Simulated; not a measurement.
# Relaxing Li₂S

All numbers below come from an electronic-structure code, DFT PBE, scalar-relativistic, plane waves, PAW. Cutoff 420 eV, Γ-centred k mesh, Gaussian smearing, no spin polarisation in the final step.

The start is a random cell of Li₂S with space group P-1 (No. 2), drawn with lower limits on the distances.

```xyz
6
Lattice="3.5866 0.0000 0.0000 -1.0880 4.1891 0.0000 -1.5216 -1.7210 6.2891" Properties=species:S:1:pos:R:3 pbc="T T T"
Li   -1.0991    0.9597    4.1472
Li    2.0760    1.5084    2.1420
Li    0.6426    1.1812    0.7861
Li    0.3343    1.2868    5.5030
S    -0.3611   -0.6911    4.5915
S     1.3380    3.1592    1.6976
```

Steps on the 6×4×4 mesh (6 atoms). 10 of 10 steps are shown, and the free energy counts from the last. Trial steps that were taken back and renewals of the plane-wave basis can be among the rows.

| step | ΔF (meV/atom) | V (Å³/atom) | P (GPa) | largest force component (eV/Å) |
| --- | --- | --- | --- | --- |
| 1 | 1036.9 | 15.75 | 10.09 | 3.567 |
| 2 | 682.0 | 15.94 | 6.79 | 2.445 |
| 3 | 430.3 | 15.99 | 4.61 | 1.014 |
| 4 | 281.4 | 16.07 | 3.12 | 0.974 |
| 5 | 173.5 | 16.11 | 1.66 | 1.096 |
| 6 | 98.8 | 16.10 | 0.50 | 0.840 |
| 7 | 51.2 | 16.00 | -0.17 | 0.501 |
| 8 | 15.7 | 15.67 | -0.31 | 0.318 |
| 9 | 1.3 | 15.46 | -0.05 | 0.019 |
| 10 | 0.0 | 15.46 | 0.07 | 0.019 |

A final relaxation ran on a 8×8×8 mesh. The relaxed crystal, Fm-3m (No. 225):

```
Li S
1.0
     0.00000    2.85239    2.85239
     2.85239    0.00000    2.85239
     2.85239    2.85239    0.00000
Li S
2 1
Direct
  0.25000 0.25000 0.25000
  0.75000 0.75000 0.75000
  0.00000 0.00000 0.00000
```

* Volume per atom: 15.47 Å³
* Density: 1.64 g/cm³
* Energy over the elements: -1.358 eV/atom
* Gap on the 8×8×8 mesh: 3.39 eV

Formation energies are uncorrected and refer to the elements' standard structures at the same level.

The final run used a 8×8×8 mesh on its 3-atom cell and 0.02 eV smearing.

Symmetry constrained the relaxation, so the result can be a saddle point.

Cost: 3 runs of about 1.1 core-minutes in all, on Arm Neoverse V1 (shared hosts).